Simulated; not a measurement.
Species: C₂H₄O, charge 0, singlet. C2H4O (acetaldehyde, SMILES O=CC).
B3LYP-D3(BJ)/def2-TZVP minimum from the program:
```xyz
7

O      1.2066     0.3680     0.0007
C      0.0070     0.4596     0.0042
H     -0.4779     1.4596     0.0146
C     -0.9399    -0.7043    -0.0044
H     -0.3965    -1.6471    -0.0143
H     -1.5886    -0.6522     0.8750
H     -1.5925    -0.6360    -0.8797
```
Charge 0, spin multiplicity 1.

Quantity: enthalpy of formation at 298 K (by atomisation, with harmonic B3LYP-D3(BJ) thermal terms and the atoms' measured values of the G2/97 table; no spin-orbit terms), in kcal/mol. UHF or UKS for unpaired electrons; spin-orbit terms are left out. CBS(X,Y): correlation extrapolated as X^-3, Hartree-Fock from the larger set (Q,5: extrapolated as (X+1)exp(-9√X)). A bracket is a step between two methods taken in the basis named. Functionals run without relativity, which enters their misses. Double hybrids freeze cores in their MP2 part. 'core' is core correlation in cc-pwCVTZ, 'X2C' scalar relativity in cc-pVTZ-DK, both at CCSD(T). For partners of very few electrons the exact lower level stands in for a higher one.

Measured: -39.5 kcal/mol, -165.4 kJ/mol (Active Thermochemical Tables 1.112 (ions: stationary electron), as tabulated in the package chemicals); atomic spin-orbit terms, which the calculations lack, would raise the computed values.

### Question
How far off this value is PBE/def2-TZVPD, in which direction, and which of these levels come nearer: B3LYP/def2-TZVPD, wB97M-V/def2-TZVPD, B2PLYP/def2-TZVPD, CCSD(T)/CBS(cc-pVQZ,cc-pV5Z) + core + X2C?

### Answer
PBE gives -56.2 kcal/mol, 16.7 kcal/mol below it. Errors of the others: B3LYP/def2-TZVPD 2.6; wB97M-V/def2-TZVPD -0.6; B2PLYP/def2-TZVPD 6.9; CCSD(T)/CBS(cc-pVQZ,cc-pV5Z) + core + X2C -0.2; CCSD(T)/CBS(cc-pVQZ,cc-pV5Z) + [CCSDT(Q) - CCSD(T)]/cc-pVDZ + core + X2C -0.9 kcal/mol. Nearer than PBE: B3LYP/def2-TZVPD, wB97M-V/def2-TZVPD, B2PLYP/def2-TZVPD, CCSD(T)/CBS(cc-pVQZ,cc-pV5Z) + core + X2C, CCSD(T)/CBS(cc-pVQZ,cc-pV5Z) + [CCSDT(Q) - CCSD(T)]/cc-pVDZ + core + X2C.
